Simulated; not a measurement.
Basis sets compared for the cluster C5 (the lowest singlet isomer of a short search). Total charge 0; singlet. Geometry PBE-D4/def2-SVP. The program on 4 threads of Arm Neoverse V2 on a shared host; times are rough, and most runs start from earlier orbitals.

```csv
atom,x (Å),y (Å),z (Å)
C1,0.0001,-0.0008,0.0003
C2,0.8165,-0.8801,-2.3115
C3,-0.8157,0.8816,2.3112
C4,-0.4086,0.4385,1.1515
C5,0.4078,-0.4392,-1.1515
```

The structure comes from a short search, and lower isomers may exist.

Binding counts from free atoms (C triplet) in the same basis, without a counterpoise term.

```json
{"level": "PBE-D4/def2-SVP", "functions": "70", "energy (Eh)": "-189.8296", "HOMO (eV)": "-7.75", "LUMO (eV)": "-5.62", "binding per atom (eV)": "5.84", "wall time": "0.35 s"}
{"level": "PBE-D4/def2-TZVP", "functions": "155", "energy (Eh)": "-190.0389", "HOMO (eV)": "-7.94", "LUMO (eV)": "-5.67", "binding per atom (eV)": "5.76", "wall time": "0.75 s"}
{"level": "r2SCAN-D4/def2-TZVP", "functions": "155", "energy (Eh)": "-190.1553", "HOMO (eV)": "-8.37", "LUMO (eV)": "-5.61", "binding per atom (eV)": "5.39", "wall time": "1.6 s"}
{"level": "PBE0-D4/def2-SVP", "functions": "70", "energy (Eh)": "-189.8130", "HOMO (eV)": "-9.27", "LUMO (eV)": "-4.91", "binding per atom (eV)": "5.50", "wall time": "0.4 s"}
{"level": "PBE0-D4/def2-TZVP", "functions": "155", "energy (Eh)": "-190.0220", "HOMO (eV)": "-9.25", "LUMO (eV)": "-4.92", "binding per atom (eV)": "5.42", "wall time": "1 s"}
```

Q: Estimate the rows for PBE-D4/def2-TZVPD, r2SCAN-D4/def2-TZVPD, PBE0-D4/def2-TZVPD.

A: 
```json
{"level": "PBE-D4/def2-TZVPD", "functions": "185", "energy (Eh)": "-190.0393", "HOMO (eV)": "-7.96", "LUMO (eV)": "-5.68", "binding per atom (eV)": "5.76", "wall time": "0.96 s"}
{"level": "r2SCAN-D4/def2-TZVPD", "functions": "185", "energy (Eh)": "-190.1555", "HOMO (eV)": "-8.37", "LUMO (eV)": "-5.61", "binding per atom (eV)": "5.39", "wall time": "2 s"}
{"level": "PBE0-D4/def2-TZVPD", "functions": "185", "energy (Eh)": "-190.0223", "HOMO (eV)": "-9.26", "LUMO (eV)": "-4.92", "binding per atom (eV)": "5.42", "wall time": "1.4 s"}
```
